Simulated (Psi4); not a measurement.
# CCSD(T)/6-31G (sweep point 3) run of BCl (SMILES [B]Cl)

Aim: the energy change on altering one bond length of BCl at CCSD(T)/6-31G (sweep point 3), from 2 runs. 

The calculation is run with Psi4 1.11.

## 1. The system as given

BCl has 2 atoms, charge 0, and is taken as a singlet. SMILES: `[B]Cl`. The coordinates come from a GFN2-xTB relaxation.

Bond lengths: B1–Cl2 1.579 Å.

## 2. A single-point energy at CCSD(T)/6-31G (sweep point 3)

The input, input.inp:

```
memory 1.6 GB

molecule molecule1 {
  0 1
  B      0.000000     0.000000     0.000000
  Cl     0.000000     0.000000     1.578530
  symmetry c1
}

set globals {
  puream          true
  scf_type        pk
  num_frozen_docc 6
}

energy('ccsd(t)/6-31G')
```

Launch:

```
psi4 input.inp input.out -n 1
```

input.out:

```text
[...]
  Running in c1 symmetry.
[...]
  Nuclear repulsion =   28.494905327709958
[...]
  Multiplicity = 1
[...]
  Nalpha       = 11
  Nbeta        = 11
[...]
    Number of basis functions: 22
[...]
   @RHF iter   1:  -484.03837750168515   -2.27664e-01   4.32060e-03 ADIIS/DIIS
[...]
   @RHF iter   9:  -484.04785919410807   -2.21689e-12   7.92079e-09 DIIS
[...]
    Orbital Energies [Eh]
    ---------------------
    Doubly Occupied:
       1A   -104.864248     2A    -10.616904     3A     -8.085014
       4A     -8.080239     5A     -8.080239     6A     -7.702668
       7A     -1.217921     8A     -0.685301     9A     -0.547918
      10A     -0.547918    11A     -0.363472
[...]
  @RHF Final Energy:  -484.04785919410807
   => Energetics <=
    Nuclear Repulsion Energy =             28.4949053277099580
    One-Electron Energy =                -723.5018477700330095
    Two-Electron Energy =                 210.9590832482150518
    Total Energy =                       -484.0478591941080140
[...]
 Multipole Moments:
 ------------------------------------------------------------------------------------
     Multipole            Electronic (a.u.)      Nuclear  (a.u.)        Total (a.u.)
 ------------------------------------------------------------------------------------
 L = 1.  Multiply by 2.5417464519 to convert [e a0] to [Debye]
 Dipole X            :         -0.0000000            0.0000000           -0.0000000
 Dipole Y            :          0.0000000            0.0000000            0.0000000
 Dipole Z            :         -0.3095310            0.7989079            0.4893769
 Magnitude           :                                                    0.4893769
[...]
      * MP2 total energy                      = -484.130571183415668
[...]
      * CCSD total energy                     = -484.151419599133760
[...]
      * CCSD(T) total energy                  = -484.155043132247840
[...]
```

It took 2.7 s on 1 thread of AMD EPYC 9R45 (Zen 5), shared host; peak memory 0.19 GiB.

## 3. The distorted shape, same level

The input, input.inp:

```
memory 1.6 GB

molecule system {
  0 1
  B      0.000000     0.000000    -0.315670
  Cl     0.000000     0.000000     1.578530
  symmetry c1
}

set basis 6-31G
set puream true
set scf_type pk
set num_frozen_docc 6

e, wfn = energy("ccsd(t)", return_wfn=True)
print_variables()
```

Launch:

```
psi4 -i input.inp -o input.out -n 1
```

input.out:

```text
[...]
  Running in c1 symmetry.
[...]
  Nuclear repulsion =   23.746205736960192
[...]
  Multiplicity = 1
[...]
  Nalpha       = 11
  Nbeta        = 11
[...]
    Number of basis functions: 22
[...]
   @RHF iter   1:  -484.05129536839485   -6.26774e-01   6.81778e-03 DIIS/ADIIS
[...]
   @RHF iter  10:  -484.07045995614948    8.52651e-13   1.11545e-09 DIIS
[...]
    Orbital Energies [Eh]
    ---------------------
    Doubly Occupied:
       1A   -104.833309     2A    -10.575781     3A     -8.043396
       4A     -8.040331     5A     -8.040331     6A     -7.762601
       7A     -1.121162     8A     -0.636142     9A     -0.490691
      10A     -0.490691    11A     -0.400081
[...]
  @RHF Final Energy:  -484.07045995614948
   => Energetics <=
    Nuclear Repulsion Energy =             23.7462057369601922
    One-Electron Energy =                -714.7643002106699441
    Two-Electron Energy =                 206.9476345175602603
    Total Energy =                       -484.0704599561495343
[...]
 Multipole Moments:
 ------------------------------------------------------------------------------------
     Multipole            Electronic (a.u.)      Nuclear  (a.u.)        Total (a.u.)
 ------------------------------------------------------------------------------------
 L = 1.  Multiply by 2.5417464519 to convert [e a0] to [Debye]
 Dipole X            :          0.0000000            0.0000000            0.0000000
 Dipole Y            :         -0.0000000            0.0000000           -0.0000000
 Dipole Z            :         -1.3688696            0.9586713           -0.4101983
 Magnitude           :                                                    0.4101983
[...]
      * MP2 total energy                      = -484.155507968761981
[...]
      * CCSD total energy                     = -484.179050194630236
[...]
      * CCSD(T) total energy                  = -484.183092493368520
[...]
```

Wall time 2.9 s (1 thread of AMD EPYC 9R45 (Zen 5), shared host); peak memory 0.19 GiB.

## 4. Results

Level: CCSD(T)/6-31G (sweep point 3), 6 core orbitals frozen.

```
                                                          quantity          value
                                         first shape: total energy  -484.15504 Eh
                  first shape: HOMO energy (Hartree–Fock orbitals)       -9.89 eV
                  first shape: LUMO energy (Hartree–Fock orbitals)        2.69 eV
                first shape: HOMO–LUMO gap (Hartree–Fock orbitals)       12.58 eV
          first shape: correlation energy (6 core orbitals frozen)     -107.2 mEh
                                       first shape: (T) correction      -3.62 mEh
                                        first shape: T1 diagnostic          0.017
                                     distorted shape: total energy  -484.18309 Eh
              distorted shape: HOMO energy (Hartree–Fock orbitals)      -10.89 eV
              distorted shape: LUMO energy (Hartree–Fock orbitals)        1.48 eV
            distorted shape: HOMO–LUMO gap (Hartree–Fock orbitals)       12.37 eV
      distorted shape: correlation energy (6 core orbitals frozen)     -112.6 mEh
                                   distorted shape: (T) correction      -4.04 mEh
                                    distorted shape: T1 diagnostic          0.021
energy change with the B1–Cl2 bond stretched from 1.579 to 1.894 Å      -0.763 eV
```

With the B1–Cl2 bond stretched from 1.579 to 1.894 Å the energy falls by 0.76 eV (73.6 kJ/mol). The first shape isn't relaxed at this level, so the change isn't measured from a minimum. The triples (first shape) make up 3.4 % of the correlation energy. The T1 diagnostic (distorted shape) of 0.021 is above the customary mark for such species, so a single reference may not serve. The triples (distorted shape) make up 3.6 % of the correlation energy.
